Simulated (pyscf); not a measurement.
Single points on ωB97X-D3(BJ)/def2-SVP structures (PySCF, gas phase).

Task: For `[OH][B]([Cl])[Cl]` + `[BH3]` → `[BH2][O][B]([Cl])[Cl]` + `[H][H]`, a four-centre exchange (singlet surface; H–O, B–H broken, B–O, H–H formed), PBE/def2-TZVP gives ΔE‡ = 6.7 kcal/mol and ΔE = -24.3 kcal/mol (zero: the separated reactants). In which direction and how far do B3LYP-D3(BJ)/def2-TZVP, PBE0-D3(BJ)/def2-TZVP, ωB97M-D3(BJ)/def2-TZVP move these?

Result: B3LYP-D3(BJ): ΔE‡ = 13.0 kcal/mol, ΔE = -24.7 kcal/mol; PBE0-D3(BJ): ΔE‡ = 9.0 kcal/mol, ΔE = -23.1 kcal/mol; ωB97M-D3(BJ): ΔE‡ = 13.2 kcal/mol, ΔE = -22.7 kcal/mol. PBE's barrier lies under all of them, by 2.3 to 6.5 kcal/mol. Its reaction energy lies among theirs. On the reactant side the descent ends in an adduct with a B–O contact, which lies under both the separated species and the saddle at ωB97X-D3(BJ)/def2-TZVP. What is counted as formed (B–O) is already present as a longer contact in the reactant adduct; forming that adduct is a step of its own. One saddle was located; it need not be the lowest between these sides.
